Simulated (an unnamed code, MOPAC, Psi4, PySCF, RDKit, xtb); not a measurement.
Noncovalent pair: HCl (SMILES Cl) (first 2 atoms) with H2S (SMILES S); geometry from B3LYP-D3(BJ)/def2-TZVP, rigid monomers moved along the line of their centres of mass till H2···S3 is 3.34 Å.
(charge 0, multiplicity 1):
```xyz
5

Cl    -0.23467     0.31585    -0.70187
H     -0.51165     0.48620     0.55672
S     -1.06959     0.67947     3.84686
H      0.22441     0.44492     4.12113
H     -1.38414    -0.62504     3.90993
```

```json
[
 {"level": "UFF", "interaction energy (kcal/mol)": "-0.35", "minus MP2/CBS(aug-cc-pV(T+d)Z, aug-cc-pV(Q+d)Z) + ΔCCSD(T)/aug-cc-pV(T+d)Z": "1.47", "cost": "-"},
 {"level": "GFN-FF", "interaction energy (kcal/mol)": "-1.55", "minus MP2/CBS(aug-cc-pV(T+d)Z, aug-cc-pV(Q+d)Z) + ΔCCSD(T)/aug-cc-pV(T+d)Z": "0.27", "cost": "-"},
 {"level": "AM1", "interaction energy (kcal/mol)": "-0.84", "minus MP2/CBS(aug-cc-pV(T+d)Z, aug-cc-pV(Q+d)Z) + ΔCCSD(T)/aug-cc-pV(T+d)Z": "0.98", "cost": "-"},
 {"level": "PM3", "interaction energy (kcal/mol)": "-0.95", "minus MP2/CBS(aug-cc-pV(T+d)Z, aug-cc-pV(Q+d)Z) + ΔCCSD(T)/aug-cc-pV(T+d)Z": "0.87", "cost": "-"},
 {"level": "PM6", "interaction energy (kcal/mol)": "-0.98", "minus MP2/CBS(aug-cc-pV(T+d)Z, aug-cc-pV(Q+d)Z) + ΔCCSD(T)/aug-cc-pV(T+d)Z": "0.83", "cost": "-"},
 {"level": "GFN1-xTB", "interaction energy (kcal/mol)": "-1.20", "minus MP2/CBS(aug-cc-pV(T+d)Z, aug-cc-pV(Q+d)Z) + ΔCCSD(T)/aug-cc-pV(T+d)Z": "0.62", "cost": "-"},
 {"level": "HF/3-21G (no counterpoise)", "interaction energy (kcal/mol)": "-1.81", "minus MP2/CBS(aug-cc-pV(T+d)Z, aug-cc-pV(Q+d)Z) + ΔCCSD(T)/aug-cc-pV(T+d)Z": "0.01", "cost": "-"},
 {"level": "HF/6-31G*", "interaction energy (kcal/mol)": "-1.43", "minus MP2/CBS(aug-cc-pV(T+d)Z, aug-cc-pV(Q+d)Z) + ΔCCSD(T)/aug-cc-pV(T+d)Z": "0.39", "cost": "-"},
 {"level": "HF/aug-cc-pV(D+d)Z", "interaction energy (kcal/mol)": "-1.37", "minus MP2/CBS(aug-cc-pV(T+d)Z, aug-cc-pV(Q+d)Z) + ΔCCSD(T)/aug-cc-pV(T+d)Z": "0.45", "cost": "-"},
 {"level": "HF/aug-cc-pV(T+d)Z", "interaction energy (kcal/mol)": "-1.28", "minus MP2/CBS(aug-cc-pV(T+d)Z, aug-cc-pV(Q+d)Z) + ΔCCSD(T)/aug-cc-pV(T+d)Z": "0.54", "cost": "-"},
 {"level": "HF/aug-cc-pV(Q+d)Z", "interaction energy (kcal/mol)": "-1.28", "minus MP2/CBS(aug-cc-pV(T+d)Z, aug-cc-pV(Q+d)Z) + ΔCCSD(T)/aug-cc-pV(T+d)Z": "0.54", "cost": "-"},
 {"level": "PBE/def2-TZVPPD", "interaction energy (kcal/mol)": "-1.84", "minus MP2/CBS(aug-cc-pV(T+d)Z, aug-cc-pV(Q+d)Z) + ΔCCSD(T)/aug-cc-pV(T+d)Z": "-0.02", "cost": "×1"},
 {"level": "PBE-D3(BJ)/def2-TZVPPD", "interaction energy (kcal/mol)": "-2.20", "minus MP2/CBS(aug-cc-pV(T+d)Z, aug-cc-pV(Q+d)Z) + ΔCCSD(T)/aug-cc-pV(T+d)Z": "-0.38", "cost": "×1"},
 {"level": "BP86/6-31G* (no counterpoise)", "interaction energy (kcal/mol)": "-1.71", "minus MP2/CBS(aug-cc-pV(T+d)Z, aug-cc-pV(Q+d)Z) + ΔCCSD(T)/aug-cc-pV(T+d)Z": "0.11", "cost": "-"},
 {"level": "r2SCAN-D3(BJ)/def2-TZVPPD", "interaction energy (kcal/mol)": "-1.92", "minus MP2/CBS(aug-cc-pV(T+d)Z, aug-cc-pV(Q+d)Z) + ΔCCSD(T)/aug-cc-pV(T+d)Z": "-0.10", "cost": "×2"},
 {"level": "B3LYP/3-21G (no counterpoise)", "interaction energy (kcal/mol)": "-2.20", "minus MP2/CBS(aug-cc-pV(T+d)Z, aug-cc-pV(Q+d)Z) + ΔCCSD(T)/aug-cc-pV(T+d)Z": "-0.38", "cost": "-"},
 {"level": "B3LYP/6-31G*", "interaction energy (kcal/mol)": "-1.69", "minus MP2/CBS(aug-cc-pV(T+d)Z, aug-cc-pV(Q+d)Z) + ΔCCSD(T)/aug-cc-pV(T+d)Z": "0.13", "cost": "-"},
 {"level": "B3LYP/6-31G* (no counterpoise)", "interaction energy (kcal/mol)": "-1.81", "minus MP2/CBS(aug-cc-pV(T+d)Z, aug-cc-pV(Q+d)Z) + ΔCCSD(T)/aug-cc-pV(T+d)Z": "0.01", "cost": "-"},
 {"level": "B3LYP/LANL2DZ (no counterpoise)", "interaction energy (kcal/mol)": "-1.85", "minus MP2/CBS(aug-cc-pV(T+d)Z, aug-cc-pV(Q+d)Z) + ΔCCSD(T)/aug-cc-pV(T+d)Z": "-0.03", "cost": "-"},
 {"level": "B3LYP/def2-TZVPPD", "interaction energy (kcal/mol)": "-1.40", "minus MP2/CBS(aug-cc-pV(T+d)Z, aug-cc-pV(Q+d)Z) + ΔCCSD(T)/aug-cc-pV(T+d)Z": "0.42", "cost": "×2"},
 {"level": "B3LYP-D3(BJ)/def2-TZVPPD", "interaction energy (kcal/mol)": "-1.96", "minus MP2/CBS(aug-cc-pV(T+d)Z, aug-cc-pV(Q+d)Z) + ΔCCSD(T)/aug-cc-pV(T+d)Z": "-0.14", "cost": "×2"},
 {"level": "B3LYP-D4/def2-TZVPPD", "interaction energy (kcal/mol)": "-1.89", "minus MP2/CBS(aug-cc-pV(T+d)Z, aug-cc-pV(Q+d)Z) + ΔCCSD(T)/aug-cc-pV(T+d)Z": "-0.07", "cost": "×2"},
 {"level": "PBE0-D4/def2-TZVPPD", "interaction energy (kcal/mol)": "-2.04", "minus MP2/CBS(aug-cc-pV(T+d)Z, aug-cc-pV(Q+d)Z) + ΔCCSD(T)/aug-cc-pV(T+d)Z": "-0.22", "cost": "×2"},
 {"level": "M06-2X/6-31G* (no counterpoise)", "interaction energy (kcal/mol)": "-1.94", "minus MP2/CBS(aug-cc-pV(T+d)Z, aug-cc-pV(Q+d)Z) + ΔCCSD(T)/aug-cc-pV(T+d)Z": "-0.12", "cost": "-"},
 {"level": "wB97X-V/def2-TZVPPD", "interaction energy (kcal/mol)": "-1.84", "minus MP2/CBS(aug-cc-pV(T+d)Z, aug-cc-pV(Q+d)Z) + ΔCCSD(T)/aug-cc-pV(T+d)Z": "-0.02", "cost": "×3"},
 {"level": "wB97M-V/def2-TZVPPD", "interaction energy (kcal/mol)": "-1.78", "minus MP2/CBS(aug-cc-pV(T+d)Z, aug-cc-pV(Q+d)Z) + ΔCCSD(T)/aug-cc-pV(T+d)Z": "0.04", "cost": "×4"},
 {"level": "MP2/6-31G*", "interaction energy (kcal/mol)": "-1.72", "minus MP2/CBS(aug-cc-pV(T+d)Z, aug-cc-pV(Q+d)Z) + ΔCCSD(T)/aug-cc-pV(T+d)Z": "0.10", "cost": "-"},
 {"level": "MP2/6-31G* (no counterpoise)", "interaction energy (kcal/mol)": "-1.91", "minus MP2/CBS(aug-cc-pV(T+d)Z, aug-cc-pV(Q+d)Z) + ΔCCSD(T)/aug-cc-pV(T+d)Z": "-0.09", "cost": "-"},
 {"level": "MP2/aug-cc-pV(T+d)Z", "interaction energy (kcal/mol)": "-1.89", "minus MP2/CBS(aug-cc-pV(T+d)Z, aug-cc-pV(Q+d)Z) + ΔCCSD(T)/aug-cc-pV(T+d)Z": "-0.07", "cost": "-"},
 {"level": "MP2/aug-cc-pV(Q+d)Z", "interaction energy (kcal/mol)": "-1.92", "minus MP2/CBS(aug-cc-pV(T+d)Z, aug-cc-pV(Q+d)Z) + ΔCCSD(T)/aug-cc-pV(T+d)Z": "-0.10", "cost": "×2"},
 {"level": "MP2/CBS(aug-cc-pV(T+d)Z, aug-cc-pV(Q+d)Z)", "interaction energy (kcal/mol)": "-1.94", "minus MP2/CBS(aug-cc-pV(T+d)Z, aug-cc-pV(Q+d)Z) + ΔCCSD(T)/aug-cc-pV(T+d)Z": "-0.12", "cost": "-"},
 {"level": "SCS-MP2/aug-cc-pV(D+d)Z", "interaction energy (kcal/mol)": "-1.71", "minus MP2/CBS(aug-cc-pV(T+d)Z, aug-cc-pV(Q+d)Z) + ΔCCSD(T)/aug-cc-pV(T+d)Z": "0.10", "cost": "-"},
 {"level": "SCS-MP2/aug-cc-pV(T+d)Z", "interaction energy (kcal/mol)": "-1.70", "minus MP2/CBS(aug-cc-pV(T+d)Z, aug-cc-pV(Q+d)Z) + ΔCCSD(T)/aug-cc-pV(T+d)Z": "0.12", "cost": "-"},
 {"level": "SCS-MP2/aug-cc-pV(Q+d)Z", "interaction energy (kcal/mol)": "-1.73", "minus MP2/CBS(aug-cc-pV(T+d)Z, aug-cc-pV(Q+d)Z) + ΔCCSD(T)/aug-cc-pV(T+d)Z": "0.09", "cost": "-"},
 {"level": "CCSD/aug-cc-pV(D+d)Z", "interaction energy (kcal/mol)": "-1.68", "minus MP2/CBS(aug-cc-pV(T+d)Z, aug-cc-pV(Q+d)Z) + ΔCCSD(T)/aug-cc-pV(T+d)Z": "0.14", "cost": "-"},
 {"level": "CCSD/aug-cc-pV(T+d)Z", "interaction energy (kcal/mol)": "-1.66", "minus MP2/CBS(aug-cc-pV(T+d)Z, aug-cc-pV(Q+d)Z) + ΔCCSD(T)/aug-cc-pV(T+d)Z": "0.16", "cost": "-"},
 {"level": "CCSD(T)/aug-cc-pV(D+d)Z", "interaction energy (kcal/mol)": "-1.76", "minus MP2/CBS(aug-cc-pV(T+d)Z, aug-cc-pV(Q+d)Z) + ΔCCSD(T)/aug-cc-pV(T+d)Z": "0.06", "cost": "×3"},
 {"level": "CCSD(T)/aug-cc-pV(T+d)Z", "interaction energy (kcal/mol)": "-1.76", "minus MP2/CBS(aug-cc-pV(T+d)Z, aug-cc-pV(Q+d)Z) + ΔCCSD(T)/aug-cc-pV(T+d)Z": "0.06", "cost": "×20"},
 {"level": "MP2/CBS(aug-cc-pV(T+d)Z, aug-cc-pV(Q+d)Z) + ΔCCSD(T)/aug-cc-pV(T+d)Z", "interaction energy (kcal/mol)": "-1.82", "minus MP2/CBS(aug-cc-pV(T+d)Z, aug-cc-pV(Q+d)Z) + ΔCCSD(T)/aug-cc-pV(T+d)Z": "0.00", "cost": "×20"},
 {"level": "SAPT0/jun-cc-pV(D+d)Z", "interaction energy (kcal/mol)": "-1.77", "minus MP2/CBS(aug-cc-pV(T+d)Z, aug-cc-pV(Q+d)Z) + ΔCCSD(T)/aug-cc-pV(T+d)Z": "0.04", "cost": "-"}
]
```

 The comparison column counts from a level with limits of its own.

The rows run from -2.20 (B3LYP/3-21G (no counterpoise)) to -0.35 kcal/mol (UFF). In aug-cc-pV(T+d)Z the value moves HF -1.28, MP2 -1.89, CCSD -1.66, CCSD(T) -1.76, a shift of -0.48 from HF to CCSD(T). From aug-cc-pV(T+d)Z to aug-cc-pV(Q+d)Z MP2 changes by -0.03. The dispersion term adds -0.36 in PBE-D3(BJ), -0.56 in B3LYP-D3(BJ), -0.49 in B3LYP-D4. The 4 functionals in def2-TZVPPD without D3 or D4 span 0.44, from wB97X-V to B3LYP.

Monomers are frozen at their geometry in the pair; levels with a basis set take the counterpoise correction. Rows marked so take none. RDKit's UFF carries no charges.

Cores are frozen in the correlated methods. CBS: X⁻³ extrapolation of the correlation energy, Hartree–Fock from the larger set. Rows in 3-21G, 6-31G*, LANL2DZ carry no dispersion term and start afresh at each structure (6-31G* with six Cartesian d functions). MP2/6-31G* freezes PySCF's default core. LANL2DZ brings its own core potentials from Na on. The state that AM1, PM3, PM6 reach isn't checked.

Run with the unnamed code (Gaussian orbitals); MOPAC for AM1, PM3, PM6 (differences of heats of formation); Psi4 for SAPT; PySCF for 3-21G rows, 6-31G* rows, LANL2DZ rows, the dispersion terms; RDKit for the force fields; xtb for the GFN methods. Each number belongs to the level named beside it.

Costs are rough ratios of core time to PBE/def2-TZVPPD (about 3 s over the structures, on one shared machine); a dash marks a level with no comparable run of its own.

The unnamed code is a program for electronic structure.
